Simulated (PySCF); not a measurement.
An unknown is described by computed data only.

Elements present: C, H and N. Monoisotopic mass: 76.0182 u (electron mass counted); charge +1.

* NMR, other nuclei: isotropic shieldings of nuclei other than C and H, by class: 144 (1 N) ppm [GIAO PBE0/pcSseg-1]
* Rotational structure: rotational constant B (linear): 1.283 GHz [PBE0-D3(BJ)/def2-SVP]
* UV, first state: lowest singlet excitation: 3.32 eV (374 nm, f = 0.000) [TDDFT CAM-B3LYP/def2-SVPD]
* 13C NMR: chemical shifts (computed TMS as zero) by class: 98.4 (1 C), 95.4 (1 C), 93.5 (1 C), 69.0 (1 C), 40.0 (1 C) ppm [GIAO PBE0/pcSseg-1]
* Polarisability: 74.0 au [CAM-B3LYP/def2-SVPD]
* Couplings: largest of the computed one-bond spin–spin couplings (means over like bonds): 13C–1H +309.9, 13C–13C +261.4, 13C–13C +230.7, 13C–13C +223.7, 13C–13C +191.5, 15N–1H -166.9, 15N–13C -93.2 Hz [B3LYP/pcJ-1]
* UV, strongest line: among the 10 lowest singlet transitions: S7 at 6.52 eV (190 nm, f = 2.176) [TDDFT CAM-B3LYP/def2-SVPD]
* Valence photoelectron: vertical ionisation energy: 15.26 eV [ΔSCF CAM-B3LYP/def2-SVPD]
* 1H NMR: chemical shifts (computed TMS as zero) by class: 5.40 (1 H), 3.37 (1 H) ppm [GIAO PBE0/pcSseg-1]

Gas-phase values; electronic properties from PySCF, density fitting. Levels stand in brackets. Geometry: PBE0-D3(BJ)/def2-SVP; no solvent, vibrations or thermal averaging. Each NMR value is the plain mean over a class of atoms that symmetry, rotation or inversion makes alike.

Problem. Which formula fits the mass and the elements?

Solution. C5H2N (calculated 76.0182). No other formula that holds each of these elements comes within 0.0003 u with a fitting electron parity and a possible valence count.

Problem. Give a SMILES that accounts for the data.

Solution. Numbering: `[CH:1]#[C:2][C:3]#[C:4][C:5]#[NH+:6]`. 5 carbons fall into 5 classes; from least to most shielded: terminal alkyne carbon [C1] (98.4 ppm), alkyne carbon [C3] (95.4 ppm), triply bonded carbon [C5] (93.5 ppm), alkyne carbon [C2] (69.0 ppm), alkyne carbon [C4] (40.0 ppm). Hydrogen classes from least to most shielded: 1 H on a nitrogen bonded to C and H, N6 (5.40 ppm), 1 H on a terminal alkyne carbon, C1 (3.37 ppm). The other shieldings belong to: 144 ppm, nitrogen bonded to C and H [N6]. The couplings run between: +309.9 Hz, terminal alkyne carbon [C1] and its hydrogen; +261.4 Hz, alkyne carbon [C3] and alkyne carbon [C4]; +230.7 Hz, terminal alkyne carbon [C1] and alkyne carbon [C2]; +223.7 Hz, alkyne carbon [C4] and triply bonded carbon [C5]; +191.5 Hz, alkyne carbon [C2] and alkyne carbon [C3]; -166.9 Hz, nitrogen bonded to C and H [N6] and its hydrogen; -93.2 Hz, nitrogen bonded to C and H [N6] and triply bonded carbon [C5]. The optimised geometry has point group C∞v and is a linear rotor. Structure: `C#CC#CC#[NH+]`. The assignments are read from this structure; whether some other isomer fits the data as well wasn't checked.

Wall time of the runs with 8 atoms in the input: PBE0/pcSseg-1 NMR shielding, 5.5 s; PBE0-D3(BJ)/def2-SVP geometry optimisation, 15 s; B3LYP/pcJ-1 indirect spin-spin coupling, 20 s; TDDFT CAM-B3LYP/def2-SVPD, 30 s. They ran on one thread of Arm Neoverse V2. This isn't a like-for-like benchmark. The hosts were shared, so the times are rough.
